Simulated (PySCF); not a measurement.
C₃H₇NO₂.
InChI=1S/C3H7NO2/c1-3(2)4(5)6/h3H,1-2H3

Torsions of this conformer, `[CH3:1][CH:2]([CH3:3])[N+:4](=[O:5])[O-:6]`: C1–C2–N4–O5 -126°.

The closed-shell ground state was solved at several levels (PySCF, density fitting, gas phase, non-relativistic). Isolated species at its PBE0-D3(BJ)/def2-SVP geometry (one conformer only).

```json
{"level": "BP86/pcSseg-1", "basis functions": "137", "HOMO (eV)": "-6.79", "LUMO (eV)": "-2.78", "gap (eV)": "4.01", "dipole (D)": "3.58"}
{"level": "PBE/pcSseg-1", "basis functions": "137", "HOMO (eV)": "-6.65", "LUMO (eV)": "-2.65", "gap (eV)": "4.00", "dipole (D)": "3.53"}
{"level": "LDA/pcSseg-1", "basis functions": "137", "HOMO (eV)": "-6.87", "LUMO (eV)": "-2.95", "gap (eV)": "3.92", "dipole (D)": "3.63"}
{"level": "BLYP/pcSseg-1", "basis functions": "137", "HOMO (eV)": "-6.55", "LUMO (eV)": "-2.55", "gap (eV)": "4.00", "dipole (D)": "3.53"}
{"level": "HF/pcSseg-1", "basis functions": "137", "HOMO (eV)": "-12.28", "LUMO (eV)": "2.84", "gap (eV)": "15.12", "dipole (D)": "4.45"}
```

**Question.** Estimate the row for OPBE/pcSseg-1, a basis of 137 functions; the other rows only guide the guess.

**Answer.** HOMO -6.59 eV, LUMO -2.53 eV, gap 4.06 eV, dipole 3.51 D.

**Question.** Over all these levels, which gives the widest orbital gap and which the narrowest?

**Answer.** HF/pcSseg-1 (Hartree–Fock, all exact exchange) has the widest, 15.12 eV, and LDA/pcSseg-1 (LDA) the narrowest, 3.92 eV. From the narrowest to the widest the HOMO moves by -5.41 eV and the LUMO by +5.79 eV.

**Question.** How far do the dipole and the HOMO energy spread over the levels?

**Answer.** The dipole runs from 3.51 to 4.45 D (mean 3.71 D) and the HOMO from -12.28 to -6.55 eV.

Wall times with 13 atoms in the input: HF/pcSseg-1 NMR shielding, 3.7 s; LDA/pcSseg-1 NMR shielding, 11 s; OPBE/pcSseg-1 NMR shielding, 14 s; BP86/pcSseg-1 NMR shielding, 14 s; BLYP/pcSseg-1 NMR shielding, 14 s; PBE/pcSseg-1 NMR shielding, 14 s. They ran on one thread of Arm Neoverse V2. The times give a sense of scale, and aren't a controlled comparison. The hosts were shared with other jobs, which can slow a run.
